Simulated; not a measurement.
# SiN2H5 radical: an energy map over two coordinates

A grid of calculations on H₅N₂Si, SMILES [NH][SiH2]N, spin multiplicity 2, to see where the energy is lowest and how it rises around there.

Computed with an electronic-structure code. Level: UKS PBE0-D4/def2-TZVP.

## 1. The starting structure

SMILES `[NH][SiH2]N`, 8 atoms, charge 0, spin multiplicity 2.

Atoms are counted from 1 here; the program's logs count them from 0.

Bond lengths: N1–Si2 1.773 Å, N1–H4 1.041 Å, Si2–N3 1.734 Å, Si2–H5 1.513 Å, Si2–H6 1.513 Å, N3–H7 1.024 Å, N3–H8 1.024 Å. Angles: Si2–N1–H4 110.4°, N1–Si2–N3 115.7°, N1–Si2–H5 108.2°, N1–Si2–H6 108.3°, N3–Si2–H5 107.2°, N3–Si2–H6 107.1°, H5–Si2–H6 110.4°, Si2–N3–H7 118.2°, Si2–N3–H8 118.2°, H7–N3–H8 109.7°.

Geometry (Å):

```xyz
8

N    -1.5612    0.5162    0.4367
Si    0.0922    0.3879   -0.1905
N     0.8785   -1.1356    0.0674
H    -1.9529    1.4603    0.2381
H     0.0492    0.6207   -1.6846
H     0.9382    1.4449    0.4843
H     1.1255   -1.3969    1.0258
H     0.5227   -1.9547   -0.4329
```

This geometry comes from a loose relaxation at PBE in a small basis, which is not shown.

## 2. Geometry optimisation

Input file input.yaml:

```yaml
crystal:
  periodic: [false, false, false]
  atoms:
    - { symbol: "N", position_ang: [-1.561249, 0.516163, 0.436656] }
    - { symbol: Si, position_ang: [0.092232, 0.387918, -0.190522] }
    - { symbol: "N", position_ang: [0.878521, -1.135633, 0.067444] }
    - { symbol: H, position_ang: [-1.952883, 1.460335, 0.238124] }
    - { symbol: H, position_ang: [0.04916, 0.620664, -1.684627] }
    - { symbol: H, position_ang: [0.938228, 1.44495, 0.48429] }
    - { symbol: H, position_ang: [1.125498, -1.396888, 1.02585] }
    - { symbol: H, position_ang: [0.522693, -1.954709, -0.432915] }
magnetization:
  spin_polarized: true
  initial_magnetization: 1
basis:
  gaussian: { orbitals: def2-TZVP }
hamiltonian:
  xc: pbe0
  dispersion: d4
output:
  forces: true
relax:
  f_tol: 0.003
  max_steps: 120
```

Run with:

```sh
> dft run input.yaml --threads 1 --pin off --max-ram 2560MiB --backend cpu --events-out ev --progress --plain --runs-dir out
```

Standard output (excerpt; [...] marks lines left out):

```text
Warning: RAYON_NUM_THREADS=1 ignored (pool sized by the plan → 1); use --threads N
[...]
Functional definition: PBE0
[...]
798 factors; their error is unknown
[...]
mean field -10933.05613900 eV, -401.7824024165 hartree, gradient 3.0e-5 eV, S^2 0.754263; 2 other end points of the search recorded, 0 dependent functions left out
[...]
reference -10933.05616639 eV, -401.7824034232 hartree; 17, 16 occupied and 112, 113 virtual orbitals, 798 factors
relax step   1: F+E_penalty+E_count = -10933.15618621 eV  Δ(F+E_penalty+E_count) = +0.000e0 eV  max|allowed force component| = 5.982e-1 eV/Å  Δτ_max = 0.0000 Å  (43 SCF iters, accepted)
[...]
relax step   6: F+E_penalty+E_count = -10933.19854620 eV  Δ(F+E_penalty+E_count) = -5.571e-5 eV  max|allowed force component| = 6.482e-3 eV/Å  Δτ_max = 0.0036 Å  (30 SCF iters, accepted)
[...]
relax step   7: F+E_penalty+E_count = -10933.19854952 eV  Δ(F+E_penalty+E_count) = -3.326e-6 eV  max|allowed force component| = 1.820e-3 eV/Å  Δτ_max = 0.0013 Å  (29 SCF iters, accepted)
798 factors; their error is unknown
[...]
mean field -10933.09793794 eV, -401.7839384993 hartree, gradient 1.2e-5 eV, S^2 0.754177; 3 other end points of the search recorded, 0 dependent functions left out
[...]
reference -10933.09796523 eV, -401.7839395024 hartree; 17, 16 occupied and 112, 113 virtual orbitals, 798 factors
Total energy: -10933.19857682 eV, -401.7876369100 hartree
Atom 0 at    -1.539695     0.534374     0.421928 Å, force    -0.000006    -0.000151     0.000162 eV/Å
Atom 1 at     0.094211     0.383720    -0.189796 Å, force    -0.000062     0.001234    -0.000552 eV/Å
Atom 2 at     0.836168    -1.128112     0.082230 Å, force     0.000458    -0.001820     0.000581 eV/Å
Atom 3 at    -1.943735     1.456271     0.236682 Å, force    -0.000249     0.000150     0.000029 eV/Å
Atom 4 at     0.040063     0.600701    -1.663007 Å, force     0.000096    -0.000283     0.000292 eV/Å
Atom 5 at     0.921846     1.420394     0.488929 Å, force    -0.000098    -0.000356    -0.000018 eV/Å
Atom 6 at     1.138691    -1.386216     1.007595 Å, force    -0.000091     0.000615    -0.000244 eV/Å
Atom 7 at     0.544651    -1.938333    -0.440260 Å, force    -0.000046     0.000612    -0.000250 eV/Å
Dipole moment:     0.076142    -0.024411    -0.021592 e Å
```

It took 48 s on 1 thread of Arm Neoverse V1, shared host; peak memory 0.25 GiB.

Step by step:

| step | energy from step 1 (eV) | largest force component (eV/Å) |
| --- | --- | --- |
| 1 | 0.0000 | 0.5982 |
| 2 | -0.0336 | 0.2366 |
| 3 | -0.0399 | 0.0899 |
| 4 | -0.0411 | 0.0837 |
| 5 | -0.0423 | 0.0190 |
| 6 | -0.0424 | 0.0065 |
| 7 | -0.0424 | 0.0018 |

Bonds that changed most:

| bond | before (Å) | after (Å) | change (Å) |
| --- | --- | --- | --- |
| Si2–N3 | 1.734 | 1.706 | -0.028 |
| Si2–H6 | 1.513 | 1.490 | -0.023 |
| Si2–H5 | 1.513 | 1.490 | -0.023 |
| N1–Si2 | 1.773 | 1.751 | -0.022 |
| N1–H4 | 1.041 | 1.023 | -0.018 |
| N3–H8 | 1.024 | 1.007 | -0.016 |
| N3–H7 | 1.024 | 1.007 | -0.016 |

## 3. Plan of the scan

- umbrella angle at N3 (between each of its bonds and their common axis; 90 is planar): 11 values from 66.0 to 114.0 °
- change of the bonds N3–Si2, N3–H7, N3–H8, all alike: 11 values from −0.136 to 0.211 Å

Nothing else is relaxed (all other coordinates rigid). Energies count from the relaxed molecule at the same level. Points are written as (first, second).

Below, 3 of the grid's runs; all are launched alike.

## 4. The run at (75.6°, −0.102 Å)

Input file input.yaml:

```yaml
crystal:
  periodic: [false, false, false]
  atoms:
    - { symbol: "N", position_ang: [-0.778107, 1.191024, -0.140925] }
    - { symbol: Si, position_ang: [0.742168, 0.380439, -0.4544] }
    - { symbol: "N", position_ang: [0.836168, -1.128112, 0.08223] }
    - { symbol: H, position_ang: [-0.792266, 2.14931, -0.500014] }
    - { symbol: H, position_ang: [0.93221, 0.345949, -1.931918] }
    - { symbol: H, position_ang: [1.813778, 1.166105, 0.219929] }
    - { symbol: H, position_ang: [1.437265, -1.293144, 0.738599] }
    - { symbol: H, position_ang: [0.912558, -1.780821, -0.540271] }
magnetization:
  spin_polarized: true
  initial_magnetization: 1
basis:
  gaussian: { orbitals: def2-TZVP }
hamiltonian:
  xc: pbe0
  dispersion: d4
output:
  forces: true
```

Run with:

```sh
> dft run input.yaml --threads 1 --pin off --max-ram 2560MiB --backend cpu --events-out ev --progress --plain --runs-dir out
```

Standard output (excerpt; [...] marks lines left out):

```text
Warning: RAYON_NUM_THREADS=1 ignored (pool sized by the plan → 1); use --threads N
[...]
[... 1 set-up line as earlier in the session ...]
[...]
798 factors; their error is unknown
[...]
mean field -10932.16739176 eV, -401.7497415581 hartree, gradient 1.3e-5 eV, S^2 0.754158; 2 other end points of the search recorded, 0 dependent functions left out
[...]
reference -10932.16741737 eV, -401.7497424991 hartree; 17, 16 occupied and 112, 113 virtual orbitals, 798 factors
Total energy: -10932.26962283 eV, -401.7534984804 hartree
Atom 0 at    -0.778107     1.191024    -0.140925 Å, force     0.048895    -0.055346     0.001177 eV/Å
Atom 1 at     0.742168     0.380439    -0.454400 Å, force    -0.399879     3.822914    -1.293629 eV/Å
Atom 2 at     0.836168    -1.128112     0.082230 Å, force    -3.785431     2.028765     0.779319 eV/Å
Atom 3 at    -0.792266     2.149310    -0.500014 Å, force     0.020785    -0.028133     0.002173 eV/Å
Atom 4 at     0.932210     0.345949    -1.931918 Å, force    -0.023584     0.150319    -0.119306 eV/Å
Atom 5 at     1.813778     1.166105     0.219929 Å, force     0.021047     0.191909    -0.010092 eV/Å
Atom 6 at     1.437265    -1.293144     0.738599 Å, force     4.045044    -1.209377     5.160491 eV/Å
Atom 7 at     0.912558    -1.780821    -0.540271 Å, force     0.073123    -4.901051    -4.520133 eV/Å
Dipole moment:     0.387810    -0.108320    -0.117474 e Å
```

Wall time 6.7 s (1 thread of Arm Neoverse V1, shared host); peak memory 0.24 GiB.

That is 0.93 eV from the zero.

## 5. Point (99.6°, 0.002 Å)

Input file input.yaml:

```yaml
crystal:
  periodic: [false, false, false]
  atoms:
    - { symbol: "N", position_ang: [-1.536736, 0.542401, 0.417654] }
    - { symbol: Si, position_ang: [0.097369, 0.387057, -0.192364] }
    - { symbol: "N", position_ang: [0.836168, -1.128112, 0.08223] }
    - { symbol: H, position_ang: [-1.938305, 1.46511, 0.231083] }
    - { symbol: H, position_ang: [0.045157, 0.602666, -1.665846] }
    - { symbol: H, position_ang: [0.926939, 1.422362, 0.486089] }
    - { symbol: H, position_ang: [1.142033, -1.386365, 1.008633] }
    - { symbol: H, position_ang: [0.546524, -1.939848, -0.442803] }
magnetization:
  spin_polarized: true
  initial_magnetization: 1
basis:
  gaussian: { orbitals: def2-TZVP }
hamiltonian:
  xc: pbe0
  dispersion: d4
output:
  forces: true
```

Run with:

```sh
> dft run input.yaml --threads 1 --pin off --max-ram 2560MiB --backend cpu --events-out ev --progress --plain --runs-dir out
```

Standard output (excerpt; [...] marks lines left out):

```text
Warning: RAYON_NUM_THREADS=1 ignored (pool sized by the plan → 1); use --threads N
[...]
[... 1 set-up line as earlier in the session ...]
[...]
798 factors; their error is unknown
[...]
mean field -10933.09769363 eV, -401.7839295211 hartree, gradient 4.5e-5 eV, S^2 0.754177; 2 other end points of the search recorded, 0 dependent functions left out
[...]
reference -10933.09772097 eV, -401.7839305258 hartree; 17, 16 occupied and 112, 113 virtual orbitals, 798 factors
Total energy: -10933.19828918 eV, -401.7876263395 hartree
Atom 0 at    -1.536736     0.542401     0.417654 Å, force     0.001500    -0.001794     0.000171 eV/Å
Atom 1 at     0.097369     0.387057    -0.192364 Å, force     0.022580    -0.055419     0.011757 eV/Å
Atom 2 at     0.836168    -1.128112     0.082230 Å, force    -0.013532    -0.039396     0.020701 eV/Å
Atom 3 at    -1.938305     1.465110     0.231083 Å, force     0.000290     0.000507    -0.000327 eV/Å
Atom 4 at     0.045157     0.602666    -1.665846 Å, force     0.000667    -0.001815     0.000823 eV/Å
Atom 5 at     0.926939     1.422362     0.486089 Å, force     0.000356    -0.002000     0.000236 eV/Å
Atom 6 at     1.142033    -1.386365     1.008633 Å, force    -0.035134     0.022848    -0.087807 eV/Å
Atom 7 at     0.546524    -1.939848    -0.442803 Å, force     0.023274     0.077069     0.054446 eV/Å
Dipole moment:     0.077848    -0.023784    -0.022530 e Å
```

It took 6.4 s on 1 thread of Arm Neoverse V1, shared host; peak memory 0.24 GiB.

On the map this point reads 0.00 eV.

## 6. Grid point (90.0°, 0.211 Å)

Input file input.yaml:

```yaml
crystal:
  periodic: [false, false, false]
  atoms:
    - { symbol: "N", position_ang: [-1.339361, 1.078249, 0.132357] }
    - { symbol: Si, position_ang: [0.283105, 0.650906, -0.369175] }
    - { symbol: "N", position_ang: [0.836168, -1.128112, 0.08223] }
    - { symbol: H, position_ang: [-1.590699, 2.035328, -0.128958] }
    - { symbol: H, position_ang: [0.338563, 0.777387, -1.85285] }
    - { symbol: H, position_ang: [1.220238, 1.597258, 0.299062] }
    - { symbol: H, position_ang: [1.393594, -1.409779, 1.128143] }
    - { symbol: H, position_ang: [0.664547, -2.087375, -0.648764] }
magnetization:
  spin_polarized: true
  initial_magnetization: 1
basis:
  gaussian: { orbitals: def2-TZVP }
hamiltonian:
  xc: pbe0
  dispersion: d4
output:
  forces: true
```

Run with:

```sh
> dft run input.yaml --threads 1 --pin off --max-ram 2560MiB --backend cpu --events-out ev --progress --plain --runs-dir out
```

Standard output (excerpt; [...] marks lines left out):

```text
Warning: RAYON_NUM_THREADS=1 ignored (pool sized by the plan → 1); use --threads N
[...]
[... 1 set-up line as earlier in the session ...]
[...]
798 factors; their error is unknown
[...]
mean field -10931.12596283 eV, -401.7114697507 hartree, gradient 3.6e-5 eV, S^2 0.754256; 2 other end points of the search recorded, 0 dependent functions left out
[...]
reference -10931.12599097 eV, -401.7114707848 hartree; 17, 16 occupied and 112, 113 virtual orbitals, 798 factors
Total energy: -10931.22330172 eV, -401.7150468891 hartree
Atom 0 at    -1.339361     1.078249     0.132357 Å, force     0.144700    -0.241383     0.032763 eV/Å
Atom 1 at     0.283105     0.650906    -0.369175 Å, force     0.914735    -3.212646     0.849460 eV/Å
Atom 2 at     0.836168    -1.128112     0.082230 Å, force     0.605252    -1.579273     0.354113 eV/Å
Atom 3 at    -1.590699     2.035328    -0.128958 Å, force     0.056007     0.008352    -0.026084 eV/Å
Atom 4 at     0.338563     0.777387    -1.852850 Å, force     0.026620    -0.132386     0.054903 eV/Å
Atom 5 at     1.220238     1.597258     0.299062 Å, force     0.016964    -0.141306     0.031575 eV/Å
Atom 6 at     1.393594    -1.409779     1.128143 Å, force    -2.503305     1.142575    -4.599639 eV/Å
Atom 7 at     0.664547    -2.087375    -0.648764 Å, force     0.739027     4.156067     3.302909 eV/Å
Dipole moment:     0.163848     0.099517    -0.104833 e Å
```

It took 7 s on 1 thread of Arm Neoverse V1, shared host; peak memory 0.24 GiB.

On the map this point reads 1.98 eV.

## 7. The map

121 points were computed. Energies in eV, from the relaxed molecule at the same level:

```csv
"change of the bonds N3–Si2, N3–H7, N3–H8, all alike (Å) ↓, umbrella angle at N3 (between each of its bonds and their common axis; 90 is planar) (°) →",66.0,70.8,75.6,80.4,85.2,90.0,94.8,99.6,104.4,109.2,114.0
0.211,1.70,1.75,1.84,1.92,1.97,1.98,1.93,1.85,1.74,1.64,1.58
0.176,1.29,1.32,1.38,1.44,1.48,1.48,1.44,1.37,1.28,1.20,1.17
0.141,0.93,0.93,0.96,1.00,1.03,1.03,1.00,0.94,0.87,0.82,0.80
0.107,0.63,0.61,0.62,0.64,0.66,0.65,0.62,0.57,0.53,0.50,0.51
0.072,0.41,0.35,0.34,0.34,0.35,0.34,0.31,0.28,0.25,0.24,0.29
0.037,0.28,0.19,0.15,0.14,0.13,0.12,0.10,0.08,0.07,0.09,0.16
0.002,0.27,0.16,0.09,0.06,0.04,0.02,0.01,0.00,0.01,0.06,0.16
−0.032,0.41,0.26,0.17,0.12,0.09,0.07,0.06,0.07,0.10,0.17,0.30
−0.067,0.73,0.55,0.44,0.37,0.33,0.30,0.30,0.32,0.36,0.46,0.63
−0.102,1.28,1.07,0.93,0.84,0.79,0.76,0.76,0.79,0.86,0.98,1.18
−0.136,2.07,1.83,1.67,1.56,1.49,1.47,1.47,1.51,1.60,1.75,1.98
```

On the same grid, largest force on an atom (eV/Å):

```
change of the bonds N3–Si2, N3–H7, N3–H8, all alike (Å) ↓, umbrella angle at N3 (between each of its bonds and their common axis; 90 is planar) (°) →  66.0  70.8  75.6  80.4  85.2  90.0  94.8  99.6  104.4  109.2  114.0
                                                                                                                                                0.211   5.0   4.9   5.1   5.3   5.3   5.4   5.3   5.2    5.0    4.9    5.1
                                                                                                                                                0.176   4.7   4.5   4.7   4.9   4.9   5.0   4.9   4.8    4.6    4.5    4.9
                                                                                                                                                0.141   4.3   4.0   4.2   4.3   4.4   4.4   4.4   4.3    4.1    3.9    4.5
                                                                                                                                                0.107   3.8   3.3   3.5   3.6   3.7   3.7   3.7   3.6    3.4    3.2    3.9
                                                                                                                                                0.072   3.0   2.5   2.6   2.7   2.8   2.8   2.8   2.7    2.5    2.5    3.1
                                                                                                                                                0.037   2.0   1.6   1.5   1.6   1.7   1.7   1.6   1.5    1.4    1.6    2.1
                                                                                                                                                0.002   1.0   0.6   0.4   0.2   0.2   0.3   0.2   0.1    0.2    0.5    1.0
                                                                                                                                               −0.032   2.3   2.0   1.7   1.6   1.5   1.5   1.5   1.6    1.8    2.0    2.4
                                                                                                                                               −0.067   4.4   4.1   3.9   3.8   3.7   3.7   3.8   3.9    4.0    4.3    4.6
                                                                                                                                               −0.102   7.2   6.9   6.7   6.5   6.5   6.4   6.5   6.6    6.8    7.0    7.3
                                                                                                                                               −0.136  10.4  10.1   9.9   9.8   9.7   9.7   9.8   9.9   10.0   10.3   10.6
```

## 8. Results

| quantity | value |
| --- | --- |
| lowest point | (99.6°, 0.002 Å), 0.00 eV |
| highest computed point | (66.0°, −0.136 Å), 2.07 eV above the lowest |
| largest force on an atom (eV/Å) | 0.1 at (99.6°, 0.002 Å) to 10.6 at (114.0°, −0.136 Å); 0.1 at the lowest point |
| time for the whole task | 14 min on 1 thread, shared host |

In words: The lowest computed point is at (99.6°, 0.002 Å), 0.00 eV from the relaxed molecule at the same level. The grid is coarse, so the true minimum lies between grid points and may sit elsewhere than the lowest one. No other kind of well shows on this grid. The highest computed point, (66.0°, −0.136 Å), lies 2.07 eV above the lowest. Round the minimum the valley is somewhat tilted: raising the first coordinate shifts the best value of the second coordinate upwards (coupling k₁₂/√(k₁₁k₂₂) about −0.3).
